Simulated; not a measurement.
Input for the program: R-SVWN5/def2-TZVPPD on PH3 (SMILES P) with ghost functions. Files ending in .json are basis or fitting sets from the Basis Set Exchange.

Input:
```yaml
crystal:
  periodic: [false, false, false]
  atoms:
    - {symbol: P, position_ang: [-0.46235262, 0.14106042, 2.92313964]}
    - {symbol: H, position_ang: [0.17336474, -0.57601463, 3.96558012]}
    - {symbol: H, position_ang: [-0.58983258, 1.33636335, 3.67149676]}
    - {symbol: H, position_ang: [-1.75985579, -0.32805450, 3.23948964]}
basis:
  gaussian:
    orbitals: def2-TZVPPD.json
    ghost_atoms:
      - {symbol: O, position_ang: [0.26315868, -0.07788423, -0.54251780]}
      - {symbol: H, position_ang: [0.12421123, 0.00005789, 0.41181916]}
      - {symbol: H, position_ang: [1.14486876, 0.27479035, -0.69841306]}
hamiltonian:
  xc: {name: SVWN5}
scf: {lower_state_search: off}
```

It printed:

```
WARN dft: RAYON_NUM_THREADS=2 ignored (pool sized by the plan → 2); use --threads N
Functional definition: SVWN5
these checks for a lower state are left out or cut short: stability, starts, cluster_reference, orbital_swaps, neighbouring_geometries, increment
integrals: 0.06 GiB planned
779 factors; their error is unknown
mean field: 0.50 GiB planned
mean field evaluation 1: about -9301.2815 eV, gradient 1.8e1 eV
mean field evaluation 2: about -9301.4937 eV, gradient 1.8e1 eV
mean field evaluation 4: about -9302.3648 eV, gradient 8.0e-1 eV
mean field evaluation 8: about -9302.3480 eV, gradient 5.0e-3 eV
mean field -9302.34799807 eV, -341.8549835711 hartree, gradient 2.7e-6 eV, S^2 0.000000; 0 other end points of the search recorded, 0 dependent functions left out
reference -9302.34803603 eV, -341.8549849661 hartree; 9, 9 occupied and 164, 164 virtual orbitals, 779 factors
Total energy: -9302.34803603 eV, -341.8549849661 hartree
Checks for a lower state left out: stability, starts, cluster_reference, orbital_swaps, neighbouring_geometries, increment
```

Self-consistency was reached.

Cost: very roughly 0.6 core-seconds.
